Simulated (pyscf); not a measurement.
A first-order saddle from PySCF, ωB97X-D3(BJ)/def2-SVP:

```xyz
9

Bi    -2.6919    -1.0059     0.3727
H     -1.5031     0.8573     0.9581
H     -0.9691    -1.1517     0.8220
H     -2.4806     0.3231    -0.8021
Ge     0.0374     0.1950    -1.0775
H     -0.7868     1.0279     0.4466
H     -0.0660     1.4836    -1.9114
H     -0.1255    -1.0067    -2.0184
H      1.3872     0.0650    -0.3511
```

Surface: singlet, charge 0. Lowest wavenumbers (cm⁻¹): 933i, 95, 170, 253, 351.

**Question.** What reaction is this the transition state of?

**Answer.** BiH₃ (SMILES [BiH3]) + GeH₄ (SMILES [GeH4]) ⇌ H₃Ge–BiH₂ (SMILES [GeH3][BiH2]) + H₂ (SMILES [H][H]), a four-centre exchange read from left to right: Bi–H, Ge–H broken and Bi–Ge, H–H formed. At ωB97M-D3(BJ)/def2-TZVP it lies +266.2 kJ/mol from the left side and +295.0 kJ/mol from the right (each side as separated species at their lowest minima found). From the product side, GeH₃• + BiH₂• + H₂ lies, by one bond made or cut, 82.3 kJ/mol under this saddle at ωB97M-D3(BJ)/def2-TZVP. One saddle was located; it need not be the lowest between these sides. A restricted solution here is unstable towards spin polarisation, so biradical character is likely and single-reference numbers are less safe. Elements up to Kr have no core potential and no relativistic terms here. Elements past Kr carry the def2 core potentials, without spin-orbit coupling.
